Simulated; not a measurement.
A nudged elastic band was laid between two geometries of AlB₂H₅ (8 atoms, charge 0, multiplicity 1).

Method: RKS B3LYP-D4/6-31G.

```
movable images  : 7
climbing image  : yes
spring          : 5.0 eV/Å²
optimiser       : quadratic models (default)
start path      : through a guess of the saddle point
force threshold : 0.05 eV/Å
iteration limit : 60
end points      : relaxed
```

Initial state:

```xyz
8
Properties=species:S:1:pos:R:3
B -1.099 0.861 -1.304
Al 0.037 0.497 0.452
B 1.064 -1.304 0.906
H -2.272 0.619 -1.375
H -0.615 1.324 -2.300
H 0.135 1.704 1.533
H 2.207 -1.492 0.592
H 0.544 -2.210 1.497
```

Final state:

```xyz
8
Properties=species:S:1:pos:R:3
B -1.097 0.859 -1.301
Al 0.042 0.507 0.455
B 1.061 -1.301 0.904
H -2.270 0.612 -1.369
H -0.616 1.313 -2.302
H 0.141 1.712 1.537
H 0.542 -2.201 1.504
H 2.196 -1.501 0.571
```

Task: Which bonds break or form, and what moves?

Result: No bond is made or broken. The dihedral B1–Al2–B3–H7 goes from 91 to -90°. The two ends are copies of one structure, up to a mirror image or an exchange of like atoms.

Task: Give the energies along the band, and the barrier.

Result: The run converged. The highest image is number 4 of 0 to 8, 21.1 kJ/mol above the ends, which have the same energy within 2 meV. A vibrational analysis at the climbing image gives one clearly imaginary mode, 270i cm⁻¹: a first-order saddle point. Limits of this set-up: no polarisation functions.

```tsv
image	path coordinate (Å)	energy (kJ/mol)	dihedral B1–Al2–B3–H7 (°)
0	0.00	0.0	91
1	0.52	2.7	113
2	1.03	9.7	135
3	1.55	17.5	158
4	2.07	21.1	-180
5	2.59	17.5	-157
6	3.11	9.5	-135
7	3.63	2.6	-112
8	4.15	0.0	-90
```

Task: What is the geometry of the highest image?

Result: 
```xyz
8
Properties=species:S:1:pos:R:3:forces:R:3
B -1.041 0.876 -1.341 0.00 0.00 0.00
Al -0.048 0.505 0.493 0.00 0.00 0.00
B 1.085 -1.313 0.922 0.00 0.00 0.00
H -2.179 0.550 -1.546 0.00 0.00 0.00
H -0.510 1.421 -2.271 0.00 0.00 0.00
H -0.141 1.646 1.641 0.00 0.00 0.00
H 1.631 -1.482 1.975 0.00 0.00 0.00
H 1.203 -2.204 0.128 0.00 0.00 0.00
```

Task: What are the harmonic wavenumbers there?

Result: 270i, 124, 218, 328, 471, 492, 547, 580, 686, 833, 863, 1178, 1190, 1808, 2561, 2580, 2632, 2663 cm⁻¹.

The run took 3.3 min on 1 thread of Intel(R) Xeon(R) Platinum 8488C (Sapphire Rapids), on a shared host, peak memory 0.12 GiB.
